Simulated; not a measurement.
Input (B3LYP-D3(BJ)/def2-TZVP):

Input:
```yaml
crystal:
  periodic: [false, false, false]
  atoms:
    - {symbol: H, position_ang: [0.00484734, 0.22919041, 2.20942856]}
    - {symbol: N, position_ang: [-0.00520473, 0.25851318, 1.19777295]}
    - {symbol: C, position_ang: [-0.01259131, 1.44328129, 0.46069364]}
    - {symbol: C, position_ang: [-0.01192525, -0.88364642, 0.42847797]}
    - {symbol: C, position_ang: [-0.02531898, 0.94132713, -0.85199541]}
    - {symbol: C, position_ang: [-0.02510855, -0.47029245, -0.87654902]}
    - {symbol: H, position_ang: [-0.00700520, -1.87715231, 0.86687414]}
    - {symbol: H, position_ang: [-0.03378150, 1.55503535, -1.75495191]}
    - {symbol: H, position_ang: [-0.03312515, -1.12164899, -1.74850776]}
basis:
  gaussian:
    orbitals: def2-TZVP
hamiltonian:
  xc: b3lyp
  dispersion: d3bj
total_charge: -1
relax: {f_tol: 0.002, max_steps: 150}
```

Output:

```
WARN dft: RAYON_NUM_THREADS=4 ignored (pool sized by the plan → 4); use --threads N
Functional definition: B3LYP
integrals: 0.08 GiB planned
1051 factors; their error is unknown
mean field: 0.84 GiB planned
mean field evaluation 1: about -5697.8766 eV, gradient 4.7e1 eV
mean field evaluation 2: about -5688.5782 eV, gradient 7.5e1 eV
mean field evaluation 4: about -5703.4537 eV, gradient 7.1e0 eV
mean field evaluation 8: about -5703.5733 eV, gradient 5.1e-1 eV
mean field evaluation 16: about -5703.5737 eV, gradient 7.2e-5 eV
mean field -5703.57370648 eV, -209.6024676920 hartree, gradient 1.2e-5 eV, S^2 0.000000; 0 other end points of the search recorded, 0 dependent functions left out
the calculation of the forces begins
reference -5703.57393924 eV, -209.6024762457 hartree; 18, 18 occupied and 161, 161 virtual orbitals, 1051 factors
relax step   1: F+E_penalty+E_count = -5703.90124802 eV  Δ(F+E_penalty+E_count) = +0.000e0 eV  max|allowed force component| = 6.842e-1 eV/Å  Δτ_max = 0.0000 Å  (31 SCF iters, accepted)
these checks for a lower state are left out or cut short: starts, cluster_reference, orbital_swaps, neighbouring_geometries, increment
integrals: 0.08 GiB planned
1051 factors; their error is unknown
mean field: 0.84 GiB planned
mean field -5703.58676448 eV, -209.6029475647 hartree, gradient 1.4e-5 eV, S^2 0.000000; 0 other end points of the search recorded, 0 dependent functions left out
the calculation of the forces begins
reference -5703.58699760 eV, -209.6029561318 hartree; 18, 18 occupied and 161, 161 virtual orbitals, 1051 factors
relax step   2: F+E_penalty+E_count = -5703.91467110 eV  Δ(F+E_penalty+E_count) = -1.342e-2 eV  max|allowed force component| = 2.457e-1 eV/Å  Δτ_max = 0.0137 Å  (33 SCF iters, accepted)
these checks for a lower state are left out or cut short: starts, cluster_reference, orbital_swaps, neighbouring_geometries, increment
integrals: 0.08 GiB planned
1051 factors; their error is unknown
mean field: 0.84 GiB planned
mean field evaluation 32: about -5703.5888 eV, gradient 1.4e-5 eV
mean field -5703.58875950 eV, -209.6030208805 hartree, gradient 1.4e-5 eV, S^2 0.000000; 0 other end points of the search recorded, 0 dependent functions left out
the calculation of the forces begins
reference -5703.58899283 eV, -209.6030294548 hartree; 18, 18 occupied and 161, 161 virtual orbitals, 1051 factors
relax step   3: F+E_penalty+E_count = -5703.91681082 eV  Δ(F+E_penalty+E_count) = -2.140e-3 eV  max|allowed force component| = 2.522e-2 eV/Å  Δτ_max = 0.0092 Å  (33 SCF iters, accepted)
these checks for a lower state are left out or cut short: starts, cluster_reference, orbital_swaps, neighbouring_geometries, increment
integrals: 0.08 GiB planned
1051 factors; their error is unknown
mean field: 0.84 GiB planned
mean field -5703.58873788 eV, -209.6030200858 hartree, gradient 1.4e-5 eV, S^2 0.000000; 0 other end points of the search recorded, 0 dependent functions left out
the calculation of the forces begins
reference -5703.58897121 eV, -209.6030286606 hartree; 18, 18 occupied and 161, 161 virtual orbitals, 1051 factors
relax step   4: F+E_penalty+E_count = -5703.91678933 eV  Δ(F+E_penalty+E_count) = +2.149e-5 eV  max|allowed force component| = 3.277e-2 eV/Å  Δτ_max = 0.0050 Å  (33 SCF iters, rejected (line search))
these checks for a lower state are left out or cut short: starts, cluster_reference, orbital_swaps, neighbouring_geometries, increment
integrals: 0.08 GiB planned
1051 factors; their error is unknown
mean field: 0.84 GiB planned
mean field -5703.58886697 eV, -209.6030248297 hartree, gradient 1.4e-5 eV, S^2 0.000000; 0 other end points of the search recorded, 0 dependent functions left out
the calculation of the forces begins
reference -5703.58910028 eV, -209.6030334039 hartree; 18, 18 occupied and 161, 161 virtual orbitals, 1051 factors
relax step   5: F+E_penalty+E_count = -5703.91691456 eV  Δ(F+E_penalty+E_count) = -1.037e-4 eV  max|allowed force component| = 8.291e-3 eV/Å  Δτ_max = 0.0025 Å  (33 SCF iters, accepted)
these checks for a lower state are left out or cut short: starts, cluster_reference, orbital_swaps, neighbouring_geometries, increment
integrals: 0.08 GiB planned
1051 factors; their error is unknown
mean field: 0.84 GiB planned
mean field -5703.58888666 eV, -209.6030255533 hartree, gradient 1.4e-5 eV, S^2 0.000000; 0 other end points of the search recorded, 0 dependent functions left out
the calculation of the forces begins
reference -5703.58911998 eV, -209.6030341276 hartree; 18, 18 occupied and 161, 161 virtual orbitals, 1051 factors
relax step   6: F+E_penalty+E_count = -5703.91692596 eV  Δ(F+E_penalty+E_count) = -1.140e-5 eV  max|allowed force component| = 5.958e-3 eV/Å  Δτ_max = 0.0012 Å  (33 SCF iters, accepted)
these checks for a lower state are left out or cut short: starts, cluster_reference, orbital_swaps, neighbouring_geometries, increment
integrals: 0.08 GiB planned
1051 factors; their error is unknown
mean field: 0.83 GiB planned
mean field -5703.58888389 eV, -209.6030254516 hartree, gradient 1.4e-5 eV, S^2 0.000000; 0 other end points of the search recorded, 0 dependent functions left out
the calculation of the forces begins
reference -5703.58911721 eV, -209.6030340258 hartree; 18, 18 occupied and 161, 161 virtual orbitals, 1051 factors
relax step   7: F+E_penalty+E_count = -5703.91692648 eV  Δ(F+E_penalty+E_count) = -5.131e-7 eV  max|allowed force component| = 2.967e-4 eV/Å  Δτ_max = 0.0001 Å  (34 SCF iters, accepted)
integrals: 0.08 GiB planned
1051 factors; their error is unknown
mean field: 0.83 GiB planned
mean field evaluation 64: about -5703.5889 eV, gradient 2.9e-4 eV
mean field -5703.58888389 eV, -209.6030254516 hartree, gradient 1.4e-5 eV, S^2 0.000000; 1 other end points of the search recorded, 0 dependent functions left out
the calculation of the forces begins
reference -5703.58911721 eV, -209.6030340258 hartree; 18, 18 occupied and 161, 161 virtual orbitals, 1051 factors
Total energy: -5703.91715979 eV, -209.6150893685 hartree
Atom 0 at     0.004739     0.247594     2.200099 Å, force     0.000000    -0.000037     0.000008 eV/Å
Atom 1 at    -0.004996     0.258599     1.196377 Å, force    -0.000025     0.000231    -0.000141 eV/Å
Atom 2 at    -0.012599     1.444495     0.462285 Å, force     0.000036     0.000286     0.000105 eV/Å
Atom 3 at    -0.011958    -0.896567     0.431656 Å, force     0.000027    -0.000144    -0.000297 eV/Å
Atom 4 at    -0.025186     0.948860    -0.855972 Å, force    -0.000045    -0.000190     0.000218 eV/Å
Atom 5 at    -0.024867    -0.480153    -0.881737 Å, force     0.000024    -0.000065     0.000179 eV/Å
Atom 6 at    -0.007340    -1.887880     0.864410 Å, force    -0.000021     0.000113    -0.000129 eV/Å
Atom 7 at    -0.034030     1.575535    -1.741155 Å, force     0.000002    -0.000041     0.000087 eV/Å
Atom 8 at    -0.032975    -1.135875    -1.744720 Å, force     0.000001    -0.000152    -0.000029 eV/Å
Dipole moment:     0.001603    -0.900177     0.127591 e Å
```
